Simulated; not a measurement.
The input, for the program:

```yaml
crystal:
  periodic: [false, false, false]
  atoms:
    - {symbol: Al, position_ang: [0.000000, 0.000000, 2.289400]}
    - {symbol: Si, position_ang: [0.000000, 0.000000, -0.222300]}
    - {symbol: B, position_ang: [0.000000, 0.000000, -2.067100]}
basis:
  gaussian: {orbitals: cc-pVTZ}
total_charge: 1
magnetization: {spin_polarized: true, initial_magnetization: 1}
correlation: {method: ccsd_t, electrons: outside_noble_gas}
```

```sh
$ dft run in.yaml --threads 2 --pin off --events-out ev --progress --plain --max-ram 16896MiB --backend cuda --devices 0, --max-vram 18GiB
```

Output:

```
610 factors; integrals over basis functions are off by at most 1.2e-3 eV
mean field evaluation 1: about -15101.6705 eV, gradient 1.2e1 eV
mean field evaluation 2: about -15101.6768 eV, gradient 1.2e1 eV
mean field evaluation 4: about -15103.5259 eV, gradient 2.8e0 eV
mean field evaluation 8: about -15103.8826 eV, gradient 8.2e-1 eV
mean field evaluation 16: about -15105.2356 eV, gradient 1.2e-1 eV
mean field evaluation 32: about -15104.9927 eV, gradient 1.8e0 eV
mean field evaluation 64: about -15103.8270 eV, gradient 5.2e-1 eV
mean field evaluation 96: about -15103.8079 eV, gradient 9.7e-5 eV
mean field evaluation 128: about -15105.0022 eV, gradient 1.6e0 eV
mean field evaluation 160: about -15106.0408 eV, gradient 3.8e-1 eV
...
mean field evaluation 672: about -15102.3109 eV, gradient 2.0e-2 eV
mean field evaluation 704: about -15105.9069 eV, gradient 2.2e-1 eV
mean field evaluation 736: about -15105.9161 eV, gradient 1.2e-3 eV
mean field evaluation 768: about -15103.8401 eV, gradient 6.6e-4 eV
mean field evaluation 800: about -15104.7987 eV, gradient 3.1e-1 eV
mean field evaluation 832: about -15104.8197 eV, gradient 4.5e-1 eV
mean field evaluation 864: about -15104.7353 eV, gradient 5.7e-1 eV
mean field evaluation 896: about -15104.7493 eV, gradient 4.8e-1 eV
mean field evaluation 928: about -15103.8079 eV, gradient 2.0e-6 eV
mean field -15106.06761849 eV, -555.1377457191 hartree, gradient 1.8e-6 eV, S^2 1.877093; 24 other end points of the search recorded, 0 dependent functions left out
determinant -15106.06761849 eV, -555.1377457191 hartree, with singles and doubles -15111.63204578 eV, -555.3422346504 hartree
determinant -15105.91834438 eV, -555.1322599968 hartree, with singles and doubles -15111.54475394 eV, -555.3390267342 hartree
determinant -15105.91609857 eV, -555.1321774649 hartree, with singles and doubles -15111.55504688 eV, -555.3394049930 hartree
determinant -15105.34680019 eV, -555.1112561352 hartree, with singles and doubles -15110.69537021 eV, -555.3078124579 hartree
determinant -15105.23822739 eV, -555.1072661584 hartree, with singles and doubles -15110.79252746 eV, -555.3113829210 hartree
determinant -15105.20862255 eV, -555.1061782006 hartree, with singles and doubles -15111.02274957 eV, -555.3198434276 hartree
determinant -15104.51691587 eV, -555.0807584488 hartree, with singles and doubles -15110.70387800 eV, -555.3081251135 hartree
determinant -15104.24015828 eV, -555.0705877952 hartree, with singles and doubles -15109.31464420 eV, -555.2570717131 hartree
determinant -15103.84010652 eV, -555.0558861641 hartree, with singles and doubles -15110.11845982 eV, -555.2866113922 hartree
determinant -15103.80789992 eV, -555.0547025935 hartree, with singles and doubles -15111.01874172 eV, -555.3196961418 hartree
determinant -15103.27793983 eV, -555.0352269194 hartree, with singles and doubles -15108.83823742 eV, -555.2395640867 hartree
determinant -15103.19445001 eV, -555.0321587250 hartree, with singles and doubles -15108.64144765 eV, -555.2323321962 hartree
determinant -15106.06761849 eV, -555.1377457191 hartree, with singles and doubles -15111.55439159 eV, -555.3393809116 hartree
determinant -15105.91834438 eV, -555.1322599968 hartree, with singles and doubles -15111.48181478 eV, -555.3367137630 hartree
determinant -15105.91609857 eV, -555.1321774649 hartree, with singles and doubles -15111.48421407 eV, -555.3368019352 hartree
11 core orbitals not correlated: weight in the atoms' cores, before any rotation towards them, 1.000 or more for the frozen orbitals, at most 0.000 for the correlated occupied ones
reference -15106.06761849 eV, -555.1377457191 hartree; 5, 4 occupied and 82, 83 virtual orbitals, 610 factors
second order -4.30588359 eV of doubles, -0.00000000 eV of singles
cycle   1  -5.48677404 eV  change   -9.3e-7 eV  update   3.7e-6
perturbative correction -0.34069139 eV, -0.0125201775 hartree
WARN: the results are in doubt because among natural orbitals full CI differs from the method by +0.305 eV
Total energy: -15111.89508391 eV, -555.3519011234 hartree
In doubt: among natural orbitals full CI differs from the method by +0.305 eV
```

The determinant's ⟨S²⟩ is 1.88 against 0.75 for a pure state.

Ran on 2 threads of AMD EPYC 7R13 with a shared H100 80 GB, shared host: 12 s wall, 0.8 GiB peak host memory.
